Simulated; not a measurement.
# What each rung costs, and what it gives

Saddle point of CH₃FOS, closed shell (CH₂OS ([O][CH][SH]) + HF → CH₂OS ([OH][CH][S]) + HF; bonds formed: H1–F7, O5–H6; bonds broken: H1–S2, H6–F7), PBE0-D4/def2-TZVP structure:

```tsv
atom	x (Å)	y (Å)	z (Å)
H1	-0.4851	-1.2543	-0.1239
S2	0.9907	-1.0631	-0.4928
C3	0.7930	0.5634	-0.1034
H4	1.6587	1.2217	-0.2074
O5	-0.2723	1.0900	0.2997
H6	-1.0797	0.2505	0.3502
F7	-1.6053	-0.8083	0.2777
```

Barriers are electronic and count from the start structure reached by relaxing down the imaginary mode.

Program: an electronic-structure code. Basis: as named in each row. Cores are frozen in the correlated methods. B3LYP uses VWN-RPA correlation. Extrapolation: Hartree–Fock as exp(−7.88 √X), correlation as X^−2.97.

Times are rough, for one single point on 2 threads of a shared host (Arm Neoverse V2).

The estimate by CCSD(T) at an estimated basis limit (MP2 extrapolated from triple and quadruple zeta, plus CCSD(T) − MP2 in triple zeta) is 0.573 eV.

| method | basis | time (s) | barrier (eV) | method less estimate |
| --- | --- | --- | --- | --- |
| SPW92 | def2-TZVPP | under 1 | -0.093 | -0.667 |
| BLYP-D4 | def2-TZVPP | 2 | 0.384 | -0.189 |
| PBE-D4 | def2-TZVPP | 2 | 0.239 | -0.334 |
| BHLYP-D4 | def2-TZVPP | 2 | 0.661 | 0.087 |
| PBE0-D4 | def2-TZVPP | 2 | 0.387 | -0.187 |
| B3LYP-D4 | def2-TZVPP | 2 | 0.481 | -0.093 |
| CAM-B3LYP-D4 | def2-TZVPP | 2 | 0.476 | -0.097 |
| r2SCAN-D4 | def2-TZVPP | 3 | 0.304 | -0.270 |
| RPA on PBE | def2-TZVPP | 3 | 0.531 | -0.042 |
| r2SCAN0-D4 | def2-TZVPP | 4 | 0.421 | -0.152 |
| B2PLYP | def2-TZVPP | 4 | 0.513 | -0.060 |
| PBE-QIDH | def2-TZVPP | 4 | 0.484 | -0.089 |
| wB97X-V | def2-TZVPP | 6 | 0.519 | -0.054 |
| wB97M-V | def2-TZVPP | 6 | 0.518 | -0.055 |
| B97M-V | def2-TZVPP | 6 | 0.534 | -0.040 |
| MP2 | def2-QZVPP | 11 | 0.507 | -0.066 |
| CCSD(T) | def2-TZVPP | 41 | 0.575 | 0.002 |

All methods are single points on the PBE0-D4 structures; a negative value means that the method puts the saddle structure below the start.

No T1 diagnostic of these runs exceeds 0.019.

Labels in which every atom is bracketed show which atoms are joined, not bond orders.
